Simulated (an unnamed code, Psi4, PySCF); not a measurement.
System: fluoroform, CHF3, net charge 0, singlet state. SMILES: C(F)(F)F
Structure (B3LYP-D3(BJ)/def2-TZVP (unnamed code) minimum search):
```xyz
5

C      0.0005     0.0013     0.3394
H      0.0023     0.0053     1.4297
F      0.0060     1.2554    -0.1331
F      1.0843    -0.6338    -0.1277
F     -1.0909    -0.6231    -0.1243
```

Quantity: size of the dipole moment, in D. Set-up: no spin-orbit coupling; LANL2DZ all-electron up to Ne; 6-311+G** with 5d; dispersion terms only where a functional's name holds one; non-relativistic; 6-31G* and kin with 6d, 5d where marked. Ab initio and DFT rows: single points at B3LYP-D3(BJ) geometries (unnamed code).

Measured values: NIST CCCBDB, as tabulated in the package chemicals; dipoles are vibrational averages. 

Value to compare with, the measured value: 1.65 D.

| level | program | size of the dipole moment (D) | error |
|---|---|---|---|
| PBE/LANL2DZ | unnamed code | 1.91 | 0.26 |
| PBE/6-31G* | unnamed code | 1.28 | -0.37 |
| BP86/def2-SVP | PySCF | 1.42 | -0.23 |
| B3LYP/6-31G* | unnamed code | 1.43 | -0.22 |
| B3LYP/cc-pVDZ | unnamed code | 1.49 | -0.16 |
| wB97X-D/6-311+G** | Psi4 | 1.78 | 0.13 |

Among the 6 habitual levels, PBE/6-31G* lies farthest from the measured value (-0.37 D); 2 of 6 lie above it, and their mean absolute error is 0.23 D, the median 0.23. One case shows no general order.

The levels are drawn from those run, B3LYP/6-31G* more often than the rest, none by its result; runs whose electronic state is in doubt are left out.
